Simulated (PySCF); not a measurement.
One ligand Y is varied and pulled off as a radical: Cd(Cl)1–Y. All species are isolated molecules in the gas phase. One relaxed conformer stands for each flexible species; it need not be the lowest. Multiplicities are imposed; where one is given, others were not computed. In the def2 sets, heavy atoms carry core potentials. Quantity: electronic energy of homolysis of the metal–ligand bond (relaxed doublet parts, no counterpoise, zero-point or spin–orbit term). Level 1: PBE-D3(BJ)/def2-TZVP // r2SCAN-D4/def2-SVP (PySCF). Level 2: TPSSh-D3(BJ)/def2-TZVP // r2SCAN-D4/def2-SVP (PySCF).

```
case                        level 1 (kcal/mol)  level 2 (kcal/mol)
--------------------------  ------------------  ------------------
N(CH3)2: [Cd(Cl)(N(CH3)2)]                49.4                47.6
OCH3: [Cd(Cl)(OCH3)]                      62.8            withheld
NH2: [Cd(Cl)(NH2)]                        68.6                64.5
OH: [Cd(Cl)(OH)]                          81.4                76.8
Cl: [Cd(Cl)2]                             89.6                89.2
F: [Cd(Cl)(F)]                           105.0               100.0
```

Question: Fit level 2 = a + b·x to the 5 complete rows by least squares, with x = level 1 in kcal/mol. Give a, b and the rms residual, and predict the withheld value.

Answer: Means of the 5 rows: x̄ = 78.8, ȳ = 75.62 kcal/mol. Σ(x − x̄)² = 1778.2 and Σ(x − x̄)(y − ȳ) = 1725.7, so b = 0.970 and a = ȳ − b·x̄ = -0.82 kcal/mol. The rms residual is 1.69 kcal/mol. At x = 62.8 the line gives 60.1 kcal/mol. The run for OCH3: [Cd(Cl)(OCH3)] gave 61.5 kcal/mol, so the line is off by 1.4 kcal/mol, within twice the rms residual.

Codes: PySCF.
